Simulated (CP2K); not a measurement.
# CF (SMILES [C]F): UHF/STO-3G, part 2 of 2

CP2K 2026.2.

### 3 The singlet cation, same level

The input, gas.inp:

```
&GLOBAL
   PROJECT gas
   RUN_TYPE ENERGY
   PRINT_LEVEL MEDIUM
&END GLOBAL
&FORCE_EVAL
   METHOD QUICKSTEP
   &DFT
      BASIS_SET_FILE_NAME ./sto_3g.basis
      POTENTIAL_FILE_NAME POTENTIAL
      CHARGE 1
      MULTIPLICITY 1
      &QS
         METHOD GAPW
         EPS_DEFAULT 1.0E-10
      &END QS
      &MGRID
         CUTOFF 280
         REL_CUTOFF 50
         NGRIDS 4
      &END MGRID
      &POISSON
         PERIODIC NONE
         POISSON_SOLVER MULTIPOLE
      &END POISSON
      &SCF
         SCF_GUESS ATOMIC
         EPS_SCF 1.0E-07
         MAX_SCF 150
         ADDED_MOS 10
         &DIAGONALIZATION
            ALGORITHM STANDARD
         &END DIAGONALIZATION
         &MIXING
            METHOD DIRECT_P_MIXING
            ALPHA 0.4
         &END MIXING
      &END SCF
      &XC
         &XC_FUNCTIONAL NONE
         &END XC_FUNCTIONAL
         &HF
            FRACTION 1
            &SCREENING
               EPS_SCHWARZ 1.0E-10
               SCREEN_ON_INITIAL_P F
            &END SCREENING
            &INTERACTION_POTENTIAL
               POTENTIAL_TYPE COULOMB
            &END INTERACTION_POTENTIAL
            &MEMORY
               MAX_MEMORY 1050
            &END MEMORY
         &END HF
      &END XC
      &PRINT
         &MOMENTS
            PERIODIC F
            REFERENCE COM
            MAX_MOMENT 1
         &END MOMENTS
         &MO ON
            ENERGIES T
            OCCUPATION_NUMBERS T
            NDIGITS 6
            &EACH
               QS_SCF 0
            &END EACH
            ADD_LAST NUMERIC
         &END MO
         &LOWDIN ON
         &END LOWDIN
         &HIRSHFELD OFF
         &END HIRSHFELD
      &END PRINT
   &END DFT
   &SUBSYS
      &CELL
         ABC [angstrom] 7 7 8.3
         PERIODIC NONE
      &END CELL
      &COORD
         C      0.000000     0.000000     0.003080
         F      0.000000     0.000000     1.271320
      &END COORD
      &TOPOLOGY
         &CENTER_COORDINATES
         &END CENTER_COORDINATES
      &END TOPOLOGY
      &KIND C
         BASIS_SET STO-3G
         POTENTIAL ALL
         LEBEDEV_GRID 194
         RADIAL_GRID 100
      &END KIND
      &KIND F
         BASIS_SET STO-3G
         POTENTIAL ALL
         LEBEDEV_GRID 194
         RADIAL_GRID 100
      &END KIND
   &END SUBSYS
&END FORCE_EVAL
```

Run with:

```
$ OMP_NUM_THREADS=1 cp2k.psmp gas.inp > gas.out
```

What it wrote:

```text
CP2K| version string:                                       CP2K version 2026.2
 CP2K| Input file name                                                   gas.inp

 GLOBAL| Basis set file name                                      ./sto_3g.basis
 GLOBAL| Potential file name                                           POTENTIAL
 GLOBAL| Coordinate file name                                      __STD_INPUT__
 GLOBAL| Method name                                                        CP2K
 GLOBAL| Project name                                                        gas
 GLOBAL| Run type                                                         ENERGY
 GLOBAL| FFT library                                                       FFTW3
 GLOBAL| Diagonalization library                                       ScaLAPACK
 GLOBAL| Global print level                                               MEDIUM
 GLOBAL| Total number of message passing processes                             1
 GLOBAL| Number of threads for this process                                    1
 GLOBAL| CPU model name                                                  UNKNOWN

 CELL| Volume [angstrom^3]:                                           406.700000
 CELL| Vector a [angstrom]:       7.000     0.000     0.000   |a| =     7.000000
 CELL| Vector b [angstrom]:       0.000     7.000     0.000   |b| =     7.000000
 CELL| Vector c [angstrom]:       0.000     0.000     8.300   |c| =     8.300000
 CELL| Angle (b,c), alpha [degree]:                                    90.000000
 CELL| Angle (a,c), beta  [degree]:                                    90.000000
 CELL| Angle (a,b), gamma [degree]:                                    90.000000
 CELL| Numerically orthorhombic:                                             YES
 CELL| Periodicity                                                          NONE

 GENERATE|  Preliminary Number of Bonds generated:                             0
 GENERATE|  Achieved consistency in connectivity generation.

 PW_GRID| Information for grid number                                          1
 PW_GRID| Cutoff [a.u.]                                                     46.2
 PW_GRID| spherical cutoff:                                                   NO
 PW_GRID|   Bounds   1              0      49                Points:          50
 PW_GRID|   Bounds   2              0      49                Points:          50
 PW_GRID|   Bounds   3              0      49                Points:          50
 PW_GRID| Volume element (a.u.^3)  0.2196E-01     Volume (a.u.^3)      2744.5477
 PW_GRID| Grid span                                                    HALFSPACE

 *** WARNING in qs_environment.F:2210 :: More added MOs requested than     ***
 *** available. The full set of unoccupied MOs will be used. Use           ***
 *** 'ADDED_MOS -1' to always use all available MOs and to get rid of this ***
 *** warning.                                                              ***

 DFT| Spin restricted Kohn-Sham (RKS) calculation                            RKS
 DFT| Multiplicity                                                             1
 DFT| Number of spin states                                                    1
 DFT| Charge                                                                   1
 DFT| Self-interaction correction (SIC)                                       NO
 DFT| Cutoffs: density                                              1.000000E-10
 DFT|          gradient                                             1.000000E-10
 DFT|          tau                                                  1.000000E-10
 DFT|          cutoff_smoothing_range                               0.000000E+00
 DFT| XC density smoothing                                                  NONE
 DFT| XC derivatives                                                          PW

 FUNCTIONAL| NO EXCHANGE-CORRELATION FUNCTIONAL USED.

 QS| Method:                                                                GAPW
 QS| Density plane wave grid type                        NON-SPHERICAL FULLSPACE
 QS| Number of grid levels:                                                    4
 QS| Density cutoff [a.u.]:                                                140.0
 QS| Multi grid cutoff [a.u.]: 1) grid level                               140.0
 QS|                           2) grid level                                46.7
 QS|                           3) grid level                                15.6
 QS|                           4) grid level                                 5.2
 QS| Grid level progression factor:                                          3.0
 QS| Relative density cutoff [a.u.]:                                        25.0
 QS| Interaction thresholds: eps_pgf_orb:                                1.0E-05
 QS|                         eps_filter_matrix:                          0.0E+00
 QS|                         eps_core_charge:                            1.0E-12
 QS|                         eps_rho_gspace:                             1.0E-10
 QS|                         eps_rho_rspace:                             1.0E-10
 QS|                         eps_gvg_rspace:                             1.0E-05
 QS|                         eps_ppl:                                    1.0E-02
 QS|                         eps_ppnl:                                   1.0E-07
 QS| GAPW|      One center basis from orbital basis primitives
 QS| GAPW|                   eps_fit:                                    1.0E-04
 QS| GAPW|                   eps_iso:                                    1.0E-12
 QS| GAPW|                   eps_svd:                                    1.0E-08
 QS| GAPW|                   eps_cpc:                                    1.0E-10
[... 156 lines left out ...]
  Step     Update method      Time    Convergence         Total energy    Change
[... 1 line left out ...]
  Decoupling Energy:                                               0.1107151994
[... 2 lines left out ...]
  Decoupling Energy:                                               0.1107796886
[... 1 line left out ...]
  Decoupling Energy:                                               0.1109859454
[... 1 line left out ...]
  Decoupling Energy:                                               0.1110841987
[... 1 line left out ...]
  Decoupling Energy:                                               0.1111372628
[... 1 line left out ...]
  Decoupling Energy:                                               0.1111711803
[... 1 line left out ...]
  Decoupling Energy:                                               0.1111933824
[... 1 line left out ...]
  Decoupling Energy:                                               0.1112313413
[... 1 line left out ...]
  Decoupling Energy:                                               0.1112314072
[... 1 line left out ...]
  Decoupling Energy:                                               0.1112311971
[... 1 line left out ...]
  Decoupling Energy:                                               0.1112311902
[... 1 line left out ...]
  Decoupling Energy:                                               0.1112311710
[... 1 line left out ...]
  Decoupling Energy:                                               0.1112311670
[... 1 line left out ...]
  Decoupling Energy:                                               0.1112311665
[... 2 lines left out ...]
  *** SCF run converged in    14 steps ***

  Electronic density on regular grids:        -10.0063167057        3.9936832943
  Core density on regular grids:               15.0000000000        0.0000000000
  Hard and soft densities (Lebedev):          -15.7179059907      -11.7241907622
  Total Rho_soft + Rho1_hard - Rho1_soft      -14.0000319342
  Total charge density (r-space):               0.9999680658
  Total Rho_soft + Rho0_soft (g-space):         0.9999679557

  Overlap energy of the core charge distribution:               0.00000013074683
  Self energy of the core charge distribution:               -133.67613630384938
  Core Hamiltonian energy:                                    -12.67208841404683
  Hartree energy:                                              23.66165838999934
  Exchange-correlation energy:                                  0.00000000000000
  Hartree-Fock Exchange energy:                               -14.73250326178318

  GAPW| Exc from hard and soft atomic rho1:                     0.00000000000000
  GAPW| local Eh = 1 center integrals:                          2.38635673544332

  Total energy:                                              -135.03271272348991

 MO| EIGENVALUES AND OCCUPATION NUMBERS
 MO|
 MO|  Index      Eigenvalue [a.u.]        Eigenvalue [eV]             Occupation
 MO|      1             -26.670496            -725.741102               2.000000
 MO|      2             -11.755437            -319.881717               2.000000
 MO|      3              -2.117516             -57.620535               2.000000
[... 6 lines of this table left out ...]
 MO|     10               0.167461               4.556841               0.000000
 MO| Sum:                                                              14.000000
 MO| E(Fermi):           -0.932008 a.u.        -25.361223 eV
 MO| Band gap:            0.671227 a.u.         18.265020 eV

 !-----------------------------------------------------------------------------!
                     Mulliken Population Analysis

 #  Atom  Element  Kind  Atomic population                           Net charge
       1     C        1          5.134261                              0.865739
       2     F        2          8.865739                              0.134261
 # Total charge                             14.000000                  1.000000

 !-----------------------------------------------------------------------------!

 LOWDIN POPULATION ANALYSIS

 #  Atom  Element  Kind  Atomic population                           Net charge
       1     C        1          5.236483                              0.763517
       2     F        2          8.763517                              0.236483
 # Total charge                             14.000000                  1.000000

 ELECTRIC/MAGNETIC MOMENTS
  Reference Point [Bohr]              6.61404147      6.61404147      8.11239566
  Charges
    Electronic=    -14.00000000    Core=    15.00000000    Total=     1.00000000
  Dipoles are based on the traditional operator.
  Dipole moment [Debye]
    X= -0.1044123E-09 Y= -0.1044155E-09 Z= -0.1632397E+01  Total=      1.6323972

 ENERGY| Total FORCE_EVAL ( QS ) energy [hartree]           -135.032712723489908

 MEMORY| Estimated peak process memory [MiB]                                 305

 -------------------------------------------------------------------------------
 ----                             MULTIGRID INFO                            ----
 -------------------------------------------------------------------------------
 count for grid        1:           1183          cutoff [a.u.]          140.00
 count for grid        2:            183          cutoff [a.u.]           46.67
 count for grid        3:             33          cutoff [a.u.]           15.56
 count for grid        4:              0          cutoff [a.u.]            5.19
 total gridlevel count  :           1399

 -------------------------------------------------------------------------------
 -                                                                             -
 -                                T I M I N G                                  -
 -                                                                             -
 -------------------------------------------------------------------------------
 SUBROUTINE                       CALLS  ASD         SELF TIME        TOTAL TIME
                                MAXIMUM       AVERAGE  MAXIMUM  AVERAGE  MAXIMUM
 CP2K                                 1  1.0    0.007    0.007    1.487    1.487
 qs_energies                          1  2.0    0.000    0.000    1.343    1.343
 scf_env_do_scf                       1  3.0    0.000    0.000    1.287    1.287
 scf_env_do_scf_inner_loop           14  4.0    0.001    0.001    1.287    1.287
 qs_ks_update_qs_env                 14  5.0    0.000    0.000    0.891    0.891
 rebuild_ks_matrix                   14  6.0    0.000    0.000    0.890    0.890
 qs_ks_build_kohn_sham_matrix        14  7.0    0.002    0.002    0.890    0.890
 fft_wrap_pw1pw2                    159  9.3    0.001    0.001    0.880    0.880
 fft_wrap_pw1pw2_140                 72 10.2    0.010    0.010    0.808    0.808
 fft3d_s                            160 11.3    0.560    0.560    0.568    0.568
 qs_rho_update_rho_low               15  5.0    0.000    0.000    0.431    0.431
 calculate_rho_elec                  15  6.0    0.020    0.020    0.430    0.430
 density_rs2pw                       15  7.0    0.001    0.001    0.394    0.394
 sum_up_and_integrate                14  8.0    0.000    0.000    0.232    0.232
 integrate_v_rspace                  14  9.0    0.000    0.000    0.232    0.232
 -------------------------------------------------------------------------------

 -------------------------------------------------------------------------------
```

Wall time 1.7 s (1 thread of Arm Neoverse V2, shared host); peak memory 0.3 GiB.

### 4 What came out

What follows sums up all 2 parts.

At UHF/STO-3G:

| quantity | value |
| --- | --- |
| doublet CF: total energy | -135.30380 Eh |
| doublet CF: dipole moment | 0.71 D |
| doublet CF: HOMO energy (highest over α and β) | -7.55 eV |
| doublet CF: LUMO energy (lowest over α and β) | 6.82 eV |
| doublet CF: ⟨S²⟩ | 0.753 |
| singlet cation: total energy | -135.03271 Eh |
| singlet cation: HOMO energy | -25.36 eV |
| singlet cation: LUMO energy | -7.10 eV |
| singlet cation: HOMO–LUMO gap | 18.27 eV |
| vertical ionisation energy (to the singlet cation) | 7.377 eV |

In words: The vertical ionisation energy comes to 7.38 eV (170 kcal/mol). In a minimal basis such a difference can be off by several eV, whatever the method.
